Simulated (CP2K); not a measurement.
**singlet AlNH2Cl− at 5 levels**

Aim: a comparison of 5 runs (B3LYP/6-31G*, PBE0/TZV2P-MOLOPT-PBE0-GTH, AM1, PM6, GFN1-xTB) of singlet AlNH2Cl−. 

Program for the calculation: CP2K 2026.2.

4 further runs of the same task are left out: 2 that didn't finish, 2 set aside as unsound or not needed. Runs told in other sessions of the task aren't counted.

### 1 The molecule

The species is AlNH2Cl− (5 atoms), meant as a singlet with charge -1. SMILES of the parent species: `[NH2][Al][Cl]`. The shape is that of a PBE0-D4/def2-TZVP optimisation. This is one conformer, not always the lowest. That shape belongs to the parent species and isn't relaxed for this state.

Bond lengths: N1–Al2 1.765 Å, Al2–Cl3 2.116 Å, N1–H4 1.007 Å, N1–H5 1.009 Å. Angles: N1–Al2–Cl3 116.7°, Al2–N1–H4 124.9°, Al2–N1–H5 124.1°, H4–N1–H5 111.0°.

### 2 The energy at B3LYP/6-31G(d) (spherical functions) (run 1)

Input file calc.inp:

```
&GLOBAL
 PROJECT_NAME calc
 RUN_TYPE ENERGY
 PRINT_LEVEL MEDIUM
&END GLOBAL

&FORCE_EVAL
 METHOD QUICKSTEP
 &DFT
  BASIS_SET_FILE_NAME ./6_31gs.basis
  POTENTIAL_FILE_NAME POTENTIAL
  CHARGE -1
  MULTIPLICITY 1
  &QS
   METHOD GAPW
   EPS_DEFAULT 1.0E-10
  &END QS
  &MGRID
   CUTOFF 280
   REL_CUTOFF 50
   NGRIDS 4
  &END MGRID
  &POISSON
   PERIODIC NONE
   POISSON_SOLVER WAVELET
  &END POISSON
  &SCF
   SCF_GUESS ATOMIC
   EPS_SCF 1.0E-06
   MAX_SCF 40
   &OT ON
    MINIMIZER DIIS
    PRECONDITIONER FULL_ALL
   &END OT
   &OUTER_SCF
    EPS_SCF 1.0E-06
    MAX_SCF 8
   &END OUTER_SCF
  &END SCF
  &XC
   &XC_FUNCTIONAL
    &HYB_GGA_XC_B3LYP
    &END HYB_GGA_XC_B3LYP
   &END XC_FUNCTIONAL
   &HF
    FRACTION 0.2
    &SCREENING
     EPS_SCHWARZ 1.0E-10
     SCREEN_ON_INITIAL_P F
    &END SCREENING
    &INTERACTION_POTENTIAL
     POTENTIAL_TYPE COULOMB
    &END INTERACTION_POTENTIAL
    &MEMORY
     MAX_MEMORY 1050
    &END MEMORY
   &END HF
  &END XC
  &PRINT
   &MOMENTS
    PERIODIC F
    REFERENCE COM
    MAX_MOMENT 1
   &END MOMENTS
   &MO_CUBES
    NLUMO 5
    NHOMO -1
    WRITE_CUBE F
   &END MO_CUBES
   &LOWDIN ON
   &END LOWDIN
   &HIRSHFELD OFF
   &END HIRSHFELD
  &END PRINT
 &END DFT
 &SUBSYS
  &CELL
   ABC [angstrom] 13.2 13.2 13.2
   PERIODIC NONE
  &END CELL
  &COORD
   N     -0.549400     0.461700    -0.232000
   Al     0.402600    -0.291600     1.049100
   Cl     1.907000    -1.649700     0.440800
   H     -1.293600     1.123300    -0.083500
   H     -0.416600     0.282700    -1.215900
  &END COORD
  &TOPOLOGY
   &CENTER_COORDINATES
   &END CENTER_COORDINATES
  &END TOPOLOGY
  &KIND N
   BASIS_SET 6-31Gs
   POTENTIAL ALL
   LEBEDEV_GRID 194
   RADIAL_GRID 100
  &END KIND
  &KIND Al
   BASIS_SET 6-31Gs
   POTENTIAL ALL
   LEBEDEV_GRID 194
   RADIAL_GRID 100
  &END KIND
  &KIND Cl
   BASIS_SET 6-31Gs
   POTENTIAL ALL
   LEBEDEV_GRID 194
   RADIAL_GRID 100
  &END KIND
  &KIND H
   BASIS_SET 6-31Gs
   POTENTIAL ALL
   LEBEDEV_GRID 194
   RADIAL_GRID 100
  &END KIND
 &END SUBSYS
&END FORCE_EVAL
```

Launch:

```sh
$ OMP_NUM_THREADS=1 cp2k.psmp -i calc.inp -o calc.out
```

What it wrote:

```text
CP2K| version string:                                       CP2K version 2026.2
[...]
 GLOBAL| Method name                                                        CP2K
[...]
 GLOBAL| Run type                                                         ENERGY
[...]
 DFT| Spin restricted Kohn-Sham (RKS) calculation                            RKS
 DFT| Multiplicity                                                             1
[...]
 DFT| Charge                                                                  -1
[...]
 FUNCTIONAL| HYB_GGA_XC_B3LYP:
[...]
 QS| Method:                                                                GAPW
[...]
 QS| Density cutoff [a.u.]:                                                140.0
[...]
 QS| Relative density cutoff [a.u.]:                                        25.0
[...]
                             - Atoms:                                          5
[...]
                             - Spherical basis functions:                     54
[...]
 Number of electrons:                                                         40
[...]
     1 OT DIIS     0.15E+00    5.7     0.42306655      -735.6256375030 -7.36E+02
[...]
     7 OT DIIS     0.15E+00    2.9     0.00000044      -758.6732286321 -7.11E-10
  *** SCF run converged in     7 steps ***
[...]
  Overlap energy of the core charge distribution:               0.00000046201436
  Self energy of the core charge distribution:               -355.40521730160020
  Core Hamiltonian energy:                                   -404.57029877717679
  Hartree energy:                                              91.78967478382680
  Exchange-correlation energy:                                 -9.63516922920119
  Hartree-Fock Exchange energy:                               -10.65892391679413
[...]
                     Mulliken Population Analysis
 #  Atom  Element  Kind  Atomic population                           Net charge
       1     N        1          7.855539                             -0.855539
       2     Al       2         13.245559                             -0.245559
       3     Cl       3         17.423910                             -0.423910
       4     H        4          0.721572                              0.278428
       5     H        4          0.753420                              0.246580
 # Total charge                             40.000000                 -1.000000
[...]
  Dipole moment [Debye]
    X=  0.3004061E+00 Y= -0.5480433E+00 Z= -0.4462886E+01  Total=      4.5064343
[...]
 HOMO - LUMO gap [eV] :    3.618460
 ENERGY| Total FORCE_EVAL ( QS ) energy [hartree]           -758.673228632133259
[...]
```

It took 2.4 min on 1 thread of Intel Xeon 6975P-C (Granite Rapids), shared host; peak memory 1 GiB.

### 3 A single-point energy at PBE0/TZV2P-MOLOPT-PBE0-GTH (core potential) (run 2)

Input file mol.inp:

```
&GLOBAL
   PROJECT mol
   RUN_TYPE ENERGY
   PRINT_LEVEL MEDIUM
&END

&FORCE_EVAL
   METHOD QUICKSTEP
   &DFT
      BASIS_SET_FILE_NAME BASIS_MOLOPT_UZH
      BASIS_SET_FILE_NAME BASIS_ADMM_UZH
      POTENTIAL_FILE_NAME POTENTIAL_UZH
      CHARGE -1
      MULTIPLICITY 1
      &QS
         METHOD GPW
         EPS_DEFAULT 1.0E-10
      &END
      &MGRID
         CUTOFF 400
         REL_CUTOFF 50
         NGRIDS 4
      &END
      &POISSON
         PERIODIC NONE
         POISSON_SOLVER WAVELET
      &END
      &SCF
         SCF_GUESS ATOMIC
         EPS_SCF 1.0E-06
         MAX_SCF 150
         ADDED_MOS 10
         &DIAGONALIZATION
            ALGORITHM STANDARD
         &END
         &MIXING
            METHOD DIRECT_P_MIXING
            ALPHA 0.4
         &END
      &END
      &XC
         &XC_FUNCTIONAL
            &PBE
               SCALE_X 0.75
               SCALE_C 1.0
            &END
         &END
         &HF
            FRACTION 0.25
            &SCREENING
               EPS_SCHWARZ 1.0E-09
               SCREEN_ON_INITIAL_P F
            &END
            &INTERACTION_POTENTIAL
               POTENTIAL_TYPE COULOMB
            &END
            &MEMORY
               MAX_MEMORY 1050
            &END
         &END
      &END
      &AUXILIARY_DENSITY_MATRIX_METHOD
         ADMM_TYPE ADMMS
         EXCH_CORRECTION_FUNC PBEX
      &END
      &PRINT
         &MOMENTS
            PERIODIC F
            REFERENCE COM
            MAX_MOMENT 1
         &END
         &MO ON
            ENERGIES T
            OCCUPATION_NUMBERS T
            NDIGITS 6
            &EACH
               QS_SCF 0
            &END
            ADD_LAST NUMERIC
         &END
         &HIRSHFELD OFF
         &END
      &END
   &END
   &SUBSYS
      &CELL
         ABC [angstrom] 13.2 13.2 13.2
         PERIODIC NONE
      &END
      &COORD
         N     -0.549400     0.461700    -0.232000
         Al     0.402600    -0.291600     1.049100
         Cl     1.907000    -1.649700     0.440800
         H     -1.293600     1.123300    -0.083500
         H     -0.416600     0.282700    -1.215900
      &END
      &TOPOLOGY
         &CENTER_COORDINATES
         &END
      &END
      &KIND N
         BASIS_SET ORB TZV2P-MOLOPT-PBE0-GTH-q5
         BASIS_SET AUX_FIT admm-tzp-q5
         POTENTIAL GTH-PBE0-q5
      &END
      &KIND Al
         BASIS_SET ORB TZV2P-MOLOPT-PBE0-GTH-q3
         BASIS_SET AUX_FIT admm-tzp-q3
         POTENTIAL GTH-PBE0-q3
      &END
      &KIND Cl
         BASIS_SET ORB TZV2P-MOLOPT-PBE0-GTH-q7
         BASIS_SET AUX_FIT admm-tzp-q7
         POTENTIAL GTH-PBE0-q7
      &END
      &KIND H
         BASIS_SET ORB TZV2P-MOLOPT-PBE0-GTH-q1
         BASIS_SET AUX_FIT admm-tzp-q1
         POTENTIAL GTH-PBE0-q1
      &END
   &END
&END
```

Launch:

```sh
$ OMP_NUM_THREADS=1 cp2k.psmp mol.inp > mol.out
```

What it wrote:

```text
CP2K| version string:                                       CP2K version 2026.2
[...]
 GLOBAL| Method name                                                        CP2K
[...]
 GLOBAL| Run type                                                         ENERGY
[...]
 DFT| Spin restricted Kohn-Sham (RKS) calculation                            RKS
 DFT| Multiplicity                                                             1
[...]
 DFT| Charge                                                                  -1
[...]
 FUNCTIONAL| PBE:
 QS| Method:                                                                 GPW
[...]
 QS| Density cutoff [a.u.]:                                                200.0
[...]
 QS| Relative density cutoff [a.u.]:                                        25.0
[...]
                             - Atoms:                                          5
[...]
                             - Spherical basis functions:                    115
[...]
 Number of electrons:                                                         18
[...]
     1 P_Mix/Diag. 0.40E+00    7.1     3.76243420       -26.0652747293 -2.61E+01
[...]
    16 DIIS/Diag.  0.50E-06    5.4     0.00000047       -28.2549278250 -4.36E-12
  *** SCF run converged in    16 steps ***
[...]
  Overlap energy of the core charge distribution:               0.00000023043248
  Self energy of the core charge distribution:                -66.61296340161773
  Core Hamiltonian energy:                                     17.42639792342601
  Hartree energy:                                              28.09399975564391
  Exchange-correlation energy:                                 -5.51950199412704
  Hartree-Fock Exchange energy:                                -1.64286033871897
  Total energy:                                               -28.25492782496135
[...]
                     Mulliken Population Analysis
 #  Atom  Element  Kind  Atomic population                           Net charge
       1     N        1          5.390644                             -0.390644
       2     Al       2          3.127651                             -0.127651
       3     Cl       3          7.543778                             -0.543778
       4     H        4          0.958075                              0.041925
       5     H        4          0.979851                              0.020149
 # Total charge                             18.000000                 -1.000000
[...]
  Dipole moment [Debye]
    X=  0.5520519E+00 Y= -0.7187109E+00 Z= -0.3679671E+01  Total=      3.7896290
 ENERGY| Total FORCE_EVAL ( QS ) energy [hartree]            -28.254927824961353
[...]
```

Run time: 90 s. Hardware: 1 thread of Intel Xeon 6975P-C (Granite Rapids), shared host; peak memory 1.8 GiB.

Runs 3 to 4 aren't shown in full; the table further down has their settings and results.

### 4 The energy at GFN1-xTB (run 5)

Input file molecule.xyz:

```xyz
5

N     -0.549400     0.461700    -0.232000
Al     0.402600    -0.291600     1.049100
Cl     1.907000    -1.649700     0.440800
H     -1.293600     1.123300    -0.083500
H     -0.416600     0.282700    -1.215900
```

Input file job.inp:

```
&FORCE_EVAL
  METHOD QS
  &DFT
    CHARGE -1
    MULTIPLICITY 1
    &QS
      METHOD XTB
      EPS_DEFAULT 1.0E-10
      &XTB
        GFN_TYPE 1
        CHECK_ATOMIC_CHARGES F
      &END XTB
    &END QS
    &POISSON
      PERIODIC NONE
      POISSON_SOLVER ANALYTIC
    &END POISSON
    &SCF
      SCF_GUESS ATOMIC
      EPS_SCF 1.0E-06
      MAX_SCF 150
      ADDED_MOS 8
      &DIAGONALIZATION
        ALGORITHM STANDARD
      &END DIAGONALIZATION
      &MIXING
        METHOD BROYDEN_MIXING
        ALPHA 0.4
        NBUFFER 8
      &END MIXING
    &END SCF
    &PRINT
      &MOMENTS
        PERIODIC F
        REFERENCE COM
        MAX_MOMENT 1
      &END MOMENTS
      &MO ON
        ENERGIES T
        OCCUPATION_NUMBERS T
        NDIGITS 6
        &EACH
          QS_SCF 0
        &END EACH
        ADD_LAST NUMERIC
      &END MO
      &HIRSHFELD OFF
      &END HIRSHFELD
    &END PRINT
  &END DFT
  &SUBSYS
    &CELL
      ABC [angstrom] 19.2 18.8 18.3
      PERIODIC NONE
    &END CELL
    &TOPOLOGY
      COORD_FILE_NAME molecule.xyz
      COORD_FILE_FORMAT XYZ
      &CENTER_COORDINATES
      &END CENTER_COORDINATES
    &END TOPOLOGY
  &END SUBSYS
&END FORCE_EVAL

&GLOBAL
  PROJECT job
  RUN_TYPE ENERGY
  PRINT_LEVEL MEDIUM
&END GLOBAL
```

Launch:

```sh
$ OMP_NUM_THREADS=1 cp2k.psmp job.inp > job.out
```

What it wrote:

```text
CP2K| version string:                                       CP2K version 2026.2
[...]
 GLOBAL| Method name                                                        CP2K
[...]
 GLOBAL| Run type                                                         ENERGY
[...]
                             - Atoms:                                          5
[...]
                             - Spherical basis functions:                     26
[...]
 Number of electrons:                                                         18
[...]
     1 NoMix/Diag. 0.40E+00    0.0     0.37464703       -10.0587126959 -1.01E+01
[...]
    30 Broy./Diag. 0.40E+00    0.0     0.00000051       -10.1144811283  3.27E-07
  *** SCF run converged in    30 steps ***
[...]
 TB_DIPOLE| Moment [Debye]          0.10529333      -0.08300862       0.15081003
 TB_DIPOLE| Derivative [a.u.]       0.00000000       0.00000000       0.00000000
[...]
 ENERGY| Total FORCE_EVAL ( QS ) energy [hartree]            -10.114481128263927
[...]
```

Run time: 0.82 s. Hardware: 1 thread of Intel Xeon 6975P-C (Granite Rapids), shared host; peak memory 0.19 GiB.

### 5 The series

| run | level | core potential | scheme | energy (Eh) | HOMO energy (eV) | LUMO energy (eV) | HOMO–LUMO gap (eV) | wall time |
| --- | --- | --- | --- | --- | --- | --- | --- | --- |
| 1 | B3LYP/6-31G* (spherical functions) | none | GAPW | -758.673229 | 1.29 | 4.91 | 3.62 | 2.4 min |
| 2 | PBE0/TZV2P-MOLOPT-PBE0-GTH (core potential) | GTH-PBE0 | GPW | -28.254928 | 1.12 | 5.03 | 3.91 | 90 s |
| 3 | AM1 | – | – | -24.303006 | -1.82 | – | – | 0.76 s |
| 4 | PM6 | – | – | -18.911432 | -1.95 | 7.41 | 9.36 | 0.76 s |
| 5 | GFN1-xTB | – | – | -10.114481 | -3.93 | 2.55 | 6.49 | 0.82 s |

### 6 Outcome

```
                quantity         value
     run 5: total energy  -10.11448 Eh
      run 5: HOMO energy      -3.93 eV
      run 5: LUMO energy       2.55 eV
    run 5: HOMO–LUMO gap       6.49 eV
run 5: dispersion energy  -3.43 kJ/mol
```

Over runs 1, 2, 4, 5 the HOMO–LUMO gap runs from 3.62 eV (B3LYP/6-31G*) to 9.36 eV (PM6). The two ends differ in method and basis and Hamiltonian. The empty levels of an anion lie above zero and hang on the basis. Totals of different functionals can't be ranked against each other. Some runs of one species differ in core potentials or relativity; totals across that change don't compare. In runs 1, 2 the HOMO lies above zero, from self-interaction, a short basis or an electron that isn't bound. Force-field and semi-empirical energies have zeros of their own, so their totals don't compare. All runs together took 3.9 min, the longest 2.4 min.
